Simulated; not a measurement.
Born–Oppenheimer molecular dynamics of CH₂ClNS (6 atoms, charge 0, multiplicity 1). It starts from a relaxed structure.

The calculation used an electronic-structure code, RKS PBE-D4/def2-SVP.

* ensemble: NVE (velocity Verlet)
* time step: 0.25 fs
* steps asked: 100
* starting velocities drawn for: 1000 K
* seed: 850905

Frames 0.25 fs apart, positions in Å, forces in eV/Å.

Velocities at 15.0 fs (Å/ps):

```
N 2.84 1.98 0.89
C 1.25 1.99 -1.73
S -1.97 0.42 -0.72
Cl 0.00 -1.09 2.04
H -0.27 15.34 -17.43
H 8.33 -41.59 -23.08
```

```xyz
6
Properties=species:S:1:pos:R:3:forces:R:3 time_fs=15.0 energy_less_start_eV=0.335 T=352
N 0.718 0.650 -0.607 1.49 0.04 -1.22
C -0.135 -0.144 -0.167 -0.94 -0.60 0.18
S -0.505 -0.359 1.506 -0.78 -0.32 1.36
Cl -1.291 -1.203 -1.053 0.11 0.07 -0.65
H 0.981 0.452 -1.597 -0.38 0.44 0.25
H 0.760 -0.363 1.964 0.50 0.38 0.08
6
Properties=species:S:1:pos:R:3:forces:R:3 time_fs=15.2 energy_less_start_eV=0.338 T=347
N 0.719 0.650 -0.607 1.51 0.02 -1.33
C -0.134 -0.144 -0.168 -0.95 -0.60 0.17
S -0.505 -0.359 1.506 -0.74 -0.31 1.37
Cl -1.291 -1.204 -1.053 0.11 0.07 -0.66
H 0.980 0.456 -1.601 -0.41 0.45 0.38
H 0.762 -0.373 1.958 0.48 0.37 0.09
6
Properties=species:S:1:pos:R:3:forces:R:3 time_fs=15.5 energy_less_start_eV=0.340 T=342
N 0.719 0.651 -0.607 1.51 0.01 -1.43
C -0.134 -0.143 -0.168 -0.95 -0.60 0.15
S -0.506 -0.359 1.506 -0.69 -0.30 1.37
Cl -1.291 -1.204 -1.052 0.11 0.08 -0.67
H 0.980 0.461 -1.606 -0.44 0.45 0.49
H 0.764 -0.383 1.952 0.45 0.37 0.09
6
Properties=species:S:1:pos:R:3:forces:R:3 time_fs=15.8 energy_less_start_eV=0.342 T=338
N 0.720 0.651 -0.607 1.50 -0.01 -1.50
C -0.134 -0.143 -0.168 -0.94 -0.60 0.13
S -0.506 -0.359 1.506 -0.62 -0.29 1.38
Cl -1.291 -1.204 -1.052 0.11 0.08 -0.69
H 0.979 0.465 -1.609 -0.46 0.45 0.58
H 0.767 -0.393 1.947 0.41 0.36 0.09
6
Properties=species:S:1:pos:R:3:forces:R:3 time_fs=16.0 energy_less_start_eV=0.344 T=335
N 0.721 0.652 -0.607 1.48 -0.03 -1.55
C -0.134 -0.143 -0.169 -0.93 -0.58 0.11
S -0.507 -0.359 1.506 -0.55 -0.28 1.39
Cl -1.291 -1.204 -1.051 0.11 0.09 -0.70
H 0.978 0.470 -1.613 -0.48 0.44 0.66
H 0.770 -0.403 1.941 0.36 0.36 0.09
6
Properties=species:S:1:pos:R:3:forces:R:3 time_fs=16.2 energy_less_start_eV=0.345 T=333
N 0.722 0.652 -0.607 1.45 -0.05 -1.58
C -0.134 -0.142 -0.169 -0.91 -0.56 0.09
S -0.507 -0.359 1.506 -0.47 -0.27 1.40
Cl -1.291 -1.205 -1.051 0.11 0.10 -0.71
H 0.977 0.475 -1.616 -0.49 0.43 0.72
H 0.773 -0.412 1.936 0.30 0.36 0.09
6
Properties=species:S:1:pos:R:3:forces:R:3 time_fs=16.5 energy_less_start_eV=0.346 T=332
N 0.723 0.653 -0.607 1.41 -0.08 -1.59
C -0.134 -0.142 -0.170 -0.88 -0.54 0.06
S -0.508 -0.359 1.506 -0.39 -0.27 1.41
Cl -1.291 -1.205 -1.050 0.11 0.10 -0.72
H 0.976 0.480 -1.618 -0.49 0.42 0.75
H 0.777 -0.421 1.930 0.24 0.36 0.08
6
Properties=species:S:1:pos:R:3:forces:R:3 time_fs=16.8 energy_less_start_eV=0.346 T=332
N 0.724 0.653 -0.607 1.35 -0.10 -1.58
C -0.134 -0.142 -0.170 -0.85 -0.51 0.03
S -0.509 -0.359 1.506 -0.30 -0.26 1.42
Cl -1.291 -1.205 -1.050 0.11 0.11 -0.73
H 0.974 0.486 -1.621 -0.49 0.40 0.77
H 0.780 -0.430 1.925 0.17 0.36 0.08
6
Properties=species:S:1:pos:R:3:forces:R:3 time_fs=17.0 energy_less_start_eV=0.345 T=333
N 0.726 0.654 -0.607 1.28 -0.13 -1.54
C -0.134 -0.141 -0.170 -0.81 -0.47 0.00
S -0.509 -0.358 1.506 -0.20 -0.26 1.43
Cl -1.291 -1.206 -1.050 0.11 0.12 -0.74
H 0.972 0.491 -1.622 -0.48 0.38 0.77
H 0.784 -0.439 1.919 0.10 0.36 0.07
6
Properties=species:S:1:pos:R:3:forces:R:3 time_fs=17.2 energy_less_start_eV=0.344 T=335
N 0.727 0.654 -0.607 1.20 -0.16 -1.49
C -0.134 -0.141 -0.171 -0.77 -0.43 -0.03
S -0.510 -0.358 1.506 -0.11 -0.26 1.45
Cl -1.291 -1.206 -1.049 0.12 0.12 -0.75
H 0.969 0.497 -1.623 -0.47 0.36 0.76
H 0.788 -0.447 1.914 0.03 0.36 0.06
6
Properties=species:S:1:pos:R:3:forces:R:3 time_fs=17.5 energy_less_start_eV=0.343 T=337
N 0.728 0.655 -0.608 1.11 -0.19 -1.41
C -0.134 -0.141 -0.171 -0.72 -0.39 -0.06
S -0.510 -0.358 1.506 -0.01 -0.26 1.45
Cl -1.291 -1.206 -1.049 0.12 0.13 -0.76
H 0.967 0.504 -1.624 -0.45 0.34 0.72
H 0.792 -0.456 1.909 -0.05 0.37 0.06
6
Properties=species:S:1:pos:R:3:forces:R:3 time_fs=17.8 energy_less_start_eV=0.341 T=340
N 0.729 0.655 -0.608 1.02 -0.22 -1.32
C -0.134 -0.141 -0.172 -0.67 -0.34 -0.09
S -0.511 -0.358 1.506 0.09 -0.26 1.46
Cl -1.291 -1.206 -1.048 0.12 0.14 -0.76
H 0.964 0.510 -1.625 -0.43 0.31 0.66
H 0.795 -0.464 1.903 -0.12 0.37 0.05
```

Of the whole run (25 fs, mean temperature of the second half 324 K): The conserved energy stayed within 0.023 meV per atom of its start (net change 0.012 meV per atom), so the integration is sound. A run of 0.025 ps of so small a system gives no equilibrium averages.

Run time: 100 s on 1 thread of Arm Neoverse V2, on a shared host, peak memory 0.1 GiB.
